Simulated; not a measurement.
System: wurtzite ZnSe (metastable phase). Method: PBE (PAW).

Settings: plane-wave cutoff 520 eV, 12×12×6 k mesh (along the axes of the cell as run), Fermi–Dirac smearing 0.01 eV, scalar-relativistic PAW data made under PBE.

Energies at three volumes about the minimum:

| V (Å³/atom) | E − E_lowest (meV/atom) |
|---|---|
| 23.102 | 1.74 |
| 23.573 | 0.00 |
| 24.045 | 1.58 |

### Question
Fit a parabola by hand: where is the minimum, and what is the bulk modulus?

### Answer
Slopes: (0.00 − 1.74)/(23.573 − 23.102) = -3.694 and (1.58 − 0.00)/(24.045 − 23.573) = 3.347 meV/Å³. Curvature E″ = 2 × (3.347 − (-3.694))/(24.045 − 23.102) = 14.933 meV/Å⁶. From the middle of the first interval, the slope vanishes at V0 = 23.3375 − (-3.694)/14.933 = 23.585 Å³/atom. B = V0 E″ = 23.585 × 14.933 meV/Å³ × 0.1602 GPa per meV/Å³ = 56.4 GPa. The full Birch–Murnaghan fit to all volumes gives V0 = 23.575 Å³/atom and B0 = 56.3 GPa.

Shape and atoms are relaxed at each volume.

Note: the volume lies 5 % above that of the published cell; the bulk modulus comes from volumes at which shape and atoms were relaxed.
